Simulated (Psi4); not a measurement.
# AlSiH4Cl (SMILES [SiH3][AlH][Cl]) at MP2/cc-pCVTZ (density fitting, density fitting for correlation, sweep point 3)

Aim: the vertical ionisation energy of AlSiH4Cl at MP2/cc-pCVTZ (density fitting, density fitting for correlation, sweep point 3), from 2 runs. Input form: a Python script.

Program for the calculation: Psi4 1.11.

## (1) Starting point

The species is AlSiH4Cl (7 atoms), meant as a singlet with charge 0. SMILES: `[SiH3][AlH][Cl]`. The coordinates come from a PBE0-D4/def2-TZVP relaxation.

Bond lengths: Si1–Al2 2.446 Å, Al2–Cl3 2.104 Å, Si1–H4 1.490 Å, Si1–H5 1.490 Å, Si1–H6 1.489 Å, Al2–H7 1.581 Å. Angles: Si1–Al2–Cl3 116.2°, Si1–Al2–H7 127.5°, Cl3–Al2–H7 116.3°, Al2–Si1–H4 110.2°, Al2–Si1–H5 110.2°, Al2–Si1–H6 112.2°, H4–Si1–H5 107.8°, H4–Si1–H6 108.2°, H5–Si1–H6 108.1°.

## (2) The energy at MP2/cc-pCVTZ (density fitting, density fitting for correlation, sweep point 3)

File job.py:

```python
import psi4

psi4.set_memory('1600 MB')
psi4.set_num_threads(1)
psi4.core.set_output_file('psi4.out', False)

m = psi4.geometry("""
Si    -1.62743214     1.10076547    -0.58808277
Al     2.06887216    -1.15726828     1.02631026
Cl     3.37013757    -4.20105015    -1.17711040
H     -3.80345177    -0.66480565    -0.86039230
H     -1.07260855     2.18206676    -3.12768571
H     -2.41242437     3.20516448     1.10794643
H      3.59255834    -0.59337400     3.53284299
units au
symmetry c1
""")

psi4.set_options({
    'basis': 'cc-pCVTZ',
    'puream': True,
    'scf_type': 'df',
    'num_frozen_docc': 0,
})

e, wfn = psi4.energy("mp2", return_wfn=True)
print(f'total energy {e:.8f} hartree = {e * 27.211386:.5f} eV')
for k, v in sorted(psi4.core.scalar_variables().items()):
    print(f'{k:45s} {v:18.10f}')
```

On the command line:

```bash
$ python job.py
```

psi4.out:

```text
[...]
  Running in c1 symmetry.
[...]
  Nuclear repulsion =  164.989917914088210
[...]
  Multiplicity = 1
[...]
  Nalpha       = 24
  Nbeta        = 24
[...]
    Number of basis functions: 233
[...]
   @DF-RHF iter   1:  -992.74138052464161   -7.30579e-01   1.34955e-03 DIIS/ADIIS
[...]
   @DF-RHF iter  10:  -992.78961887745368   -5.11591e-11   4.84307e-09 DIIS
[...]
    Orbital Energies [Eh]
    ---------------------
    Doubly Occupied:
       1A   -104.817514     2A    -68.774246     3A    -58.513490
       4A    -10.544025     5A     -8.010273     6A     -8.009664
       7A     -8.009555     8A     -6.122786     9A     -4.925372
      10A     -4.228784    11A     -4.228775    12A     -4.228770
      13A     -3.240083    14A     -3.238820    15A     -3.237636
      16A     -1.075117    17A     -0.722366    18A     -0.572839
      19A     -0.494430    20A     -0.487788    21A     -0.478421
      22A     -0.467168    23A     -0.465665    24A     -0.382056
[...]
  @DF-RHF Final Energy:  -992.78961887745368
   => Energetics <=
    Nuclear Repulsion Energy =            164.9899179140882097
    One-Electron Energy =               -1705.0077873550314962
    Two-Electron Energy =                 547.2282505634896097
    Total Energy =                       -992.7896188774536768
[...]
 Multipole Moments:
 ------------------------------------------------------------------------------------
     Multipole            Electronic (a.u.)      Nuclear  (a.u.)        Total (a.u.)
 ------------------------------------------------------------------------------------
 L = 1.  Multiply by 2.5417464519 to convert [e a0] to [Debye]
 Dipole X            :          5.6644998           -5.8517538           -0.1872540
 Dipole Y            :         -5.7835748            6.2194419            0.4358672
 Dipole Z            :         -0.3862929            0.7014782            0.3151854
 Magnitude           :                                                    0.5695490
[...]
```

The script printed:

```text
total energy -994.15974544 hartree = -27052.46458 eV
CURRENT CORRELATION ENERGY                         -1.3701265659
CURRENT ENERGY                                   -994.1597454433
CURRENT REFERENCE ENERGY                         -992.7896188775
CUSTOM SCS-MP2 CORRELATION ENERGY                  -1.3345334127
CUSTOM SCS-MP2 TOTAL ENERGY                      -994.1241522902
DD SOLVATION ENERGY                                 0.0000000000
HF KINETIC ENERGY                                 992.7447357950
HF POTENTIAL ENERGY                             -1985.5343546725
HF TOTAL ENERGY                                  -992.7896188775
HF VIRIAL RATIO                                     2.0000452111
MP2 CORRELATION ENERGY                             -1.3701265659
MP2 DOUBLES ENERGY                                 -1.3701265659
MP2 OPPOSITE-SPIN CORRELATION ENERGY               -1.0128744893
MP2 SAME-SPIN CORRELATION ENERGY                   -0.3572520765
MP2 SINGLES ENERGY                                 -0.0000000000
MP2 TOTAL ENERGY                                 -994.1597454433
NUCLEAR REPULSION ENERGY                          164.9899179141
ONE-ELECTRON ENERGY                             -1705.0077873550
PCM POLARIZATION ENERGY                             0.0000000000
PE ENERGY                                           0.0000000000
SCF ITERATION ENERGY                             -992.7896188775
SCF ITERATIONS                                     10.0000000000
SCF TOTAL ENERGY                                 -992.7896188775
SCS-MP2 CORRELATION ENERGY                         -1.3345334127
SCS-MP2 TOTAL ENERGY                             -994.1241522902
TWO-ELECTRON ENERGY                               547.2282505635
```

Wall time 5.1 s (1 thread of Intel Xeon 6975P-C (Granite Rapids), shared host); peak memory 0.62 GiB.

## (3) The doublet cation, same level

File calc.py:

```python
import psi4

psi4.set_memory('1600 MB')
psi4.set_num_threads(1)
psi4.set_output_file('output.dat', False)

m = psi4.geometry("""
1 2
Si    -1.62743214     1.10076547    -0.58808277
Al     2.06887216    -1.15726828     1.02631026
Cl     3.37013757    -4.20105015    -1.17711040
H     -3.80345177    -0.66480565    -0.86039230
H     -1.07260855     2.18206676    -3.12768571
H     -2.41242437     3.20516448     1.10794643
H      3.59255834    -0.59337400     3.53284299
units au
symmetry c1
""")

psi4.set_options({
    'basis': 'cc-pCVTZ',
    'reference': 'uhf',
    'puream': True,
    'scf_type': 'df',
    'num_frozen_docc': 0,
    'maxiter': 100,
})

e_tot = psi4.energy("mp2")
print('E =', round(e_tot, 9))
for k, v in sorted(psi4.core.scalar_variables().items()):
    print(f'{k:45s} {v:18.10f}')
```

On the command line:

```bash
$ python calc.py
```

output.dat:

```text
[...]
  Running in c1 symmetry.
[...]
  Nuclear repulsion =  164.989917914088210
[...]
  Multiplicity = 2
[...]
  Nalpha       = 24
  Nbeta        = 23
[...]
    Number of basis functions: 233
[...]
   @DF-UHF iter   1:  -992.37009114671787   -3.59290e-01   1.40057e-03 ADIIS/DIIS
[...]
   @DF-UHF iter  17:  -992.44664869585313   -2.03499e-11   4.22879e-09 DIIS
[...]
   @S^2 Observed:                7.752793058E-01
[...]
    Orbital Energies [Eh]
    ---------------------
    Alpha Occupied:
       1A   -105.010278     2A    -69.032648     3A    -58.764495
       4A    -10.734807     5A     -8.202357     6A     -8.199989
       7A     -8.199892     8A     -6.381454     9A     -5.174550
      10A     -4.493931    11A     -4.484744    12A     -4.484682
      13A     -3.492330    14A     -3.487789    15A     -3.485366
      16A     -1.260824    17A     -0.982926    18A     -0.796636
      19A     -0.714955    20A     -0.712033    21A     -0.695631
      22A     -0.685274    23A     -0.646089    24A     -0.637054
    Alpha Virtual:
      25A     -0.177731    26A     -0.112479    27A     -0.093588
[...]
  @DF-UHF Final Energy:  -992.44664869585313
   => Energetics <=
    Nuclear Repulsion Energy =            164.9899179140882097
    One-Electron Energy =               -1694.2761481197026114
    Two-Electron Energy =                 536.8395815097612740
    Total Energy =                       -992.4466486958531277
  UHF NO Occupations:
  HONO-2 :   22  A 1.9983685
  HONO-1 :   23  A 1.9901210
[...]
 Multipole Moments:
 ------------------------------------------------------------------------------------
     Multipole            Electronic (a.u.)      Nuclear  (a.u.)        Total (a.u.)
 ------------------------------------------------------------------------------------
 L = 1.  Multiply by 2.5417464519 to convert [e a0] to [Debye]
 Dipole X            :          4.6543435           -5.8517538           -1.1974103
 Dipole Y            :         -4.4624719            6.2194419            1.7569701
 Dipole Z            :          0.0399346            0.7014782            0.7414129
 Magnitude           :                                                    2.2517612
[...]
```

Standard output:

```text
E = -993.791070582
CURRENT CORRELATION ENERGY                         -1.3444218865
CURRENT ENERGY                                   -993.7910705823
CURRENT REFERENCE ENERGY                         -992.4466486959
CUSTOM SCS-MP2 CORRELATION ENERGY                  -1.3077828609
CUSTOM SCS-MP2 TOTAL ENERGY                      -993.7544315567
DD SOLVATION ENERGY                                 0.0000000000
HF KINETIC ENERGY                                 992.4178535287
HF POTENTIAL ENERGY                             -1984.8645022246
HF TOTAL ENERGY                                  -992.4466486959
HF VIRIAL RATIO                                     2.0000290152
MP2 CORRELATION ENERGY                             -1.3444218865
MP2 DOUBLES ENERGY                                 -1.3444218865
MP2 OPPOSITE-SPIN CORRELATION ENERGY               -0.9918948832
MP2 SAME-SPIN CORRELATION ENERGY                   -0.3525270033
MP2 SINGLES ENERGY                                 -0.0000000000
MP2 TOTAL ENERGY                                 -993.7910705823
NUCLEAR REPULSION ENERGY                          164.9899179141
ONE-ELECTRON ENERGY                             -1694.2761481197
PCM POLARIZATION ENERGY                             0.0000000000
PE ENERGY                                           0.0000000000
SCF ITERATION ENERGY                             -992.4466486959
SCF ITERATIONS                                     17.0000000000
SCF TOTAL ENERGY                                 -992.4466486959
SCS-MP2 CORRELATION ENERGY                         -1.3077828609
SCS-MP2 TOTAL ENERGY                             -993.7544315567
TWO-ELECTRON ENERGY                               536.8395815098
```

It took 8.1 s on 1 thread of Intel Xeon 6975P-C (Granite Rapids), shared host; peak memory 0.62 GiB.

## (4) Summary of results

Level: MP2/cc-pCVTZ (density fitting, density fitting for correlation, sweep point 3).

| quantity | value |
| --- | --- |
| singlet AlSiH4Cl: total energy | -994.15975 Eh |
| singlet AlSiH4Cl: HOMO energy (Hartree–Fock orbitals) | -10.40 eV |
| singlet AlSiH4Cl: LUMO energy (Hartree–Fock orbitals) | 0.76 eV |
| singlet AlSiH4Cl: HOMO–LUMO gap (Hartree–Fock orbitals) | 11.16 eV |
| singlet AlSiH4Cl: correlation energy | -1370.1 mEh |
| doublet cation: total energy | -993.79107 Eh |
| doublet cation: HOMO energy (Hartree–Fock orbitals) (highest over α and β) | -17.27 eV |
| doublet cation: LUMO energy (Hartree–Fock orbitals) (lowest over α and β) | -8.29 eV |
| doublet cation: correlation energy | -1344.4 mEh |
| doublet cation: ⟨S²⟩ of the reference determinant | 0.775 |
| vertical ionisation energy (to the doublet cation) | 10.032 eV |

What this shows: Removing an electron at fixed nuclei costs 10.03 eV (231 kcal/mol).
